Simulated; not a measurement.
Input file for the program: R-BHLYP/def2-TZVPPD on C2H2 (SMILES C#C). Files ending in .json are basis or fitting sets from the Basis Set Exchange.

Input:
```yaml
crystal:
  periodic: [false, false, false]
  atoms:
    - {symbol: C, position_ang: [0.05906047, 0.53007955, -0.26258428]}
    - {symbol: C, position_ang: [-0.10872583, -0.65430356, -0.22625497]}
    - {symbol: H, position_ang: [0.20757844, 1.58185548, -0.29305975]}
    - {symbol: H, position_ang: [-0.25793945, -1.70579050, -0.19013351]}
basis:
  gaussian:
    orbitals: def2-TZVPPD.json
hamiltonian:
  xc: {name: BHLYP}
scf: {lower_state_search: off}
```

Output:

```
WARN dft: RAYON_NUM_THREADS=1 ignored (pool sized by the plan → 1); use --threads N
Functional definition: BHLYP
these checks for a lower state are left out or cut short: stability, starts, cluster_reference, orbital_swaps, neighbouring_geometries, increment
integrals: 0.02 GiB planned
576 factors; their error is unknown
mean field: 0.24 GiB planned
mean field evaluation 1: about -2100.8821 eV, gradient 3.5e1 eV
mean field evaluation 2: about -2102.1997 eV, gradient 2.5e1 eV
mean field evaluation 4: about -2103.7234 eV, gradient 4.5e-2 eV
mean field evaluation 8: about -2103.7389 eV, gradient 2.0e-3 eV
mean field -2103.73894441 eV, -77.3109802416 hartree, gradient 3.5e-6 eV, S^2 0.000000; 0 other end points of the search recorded, 0 dependent functions left out
reference -2103.73906721 eV, -77.3109847543 hartree; 7, 7 occupied and 101, 101 virtual orbitals, 576 factors
Total energy: -2103.73906721 eV, -77.3109847543 hartree
Checks for a lower state left out: stability, starts, cluster_reference, orbital_swaps, neighbouring_geometries, increment
```

Self-consistency was reached.

Cost: about 0.5 core-seconds (a rough figure).
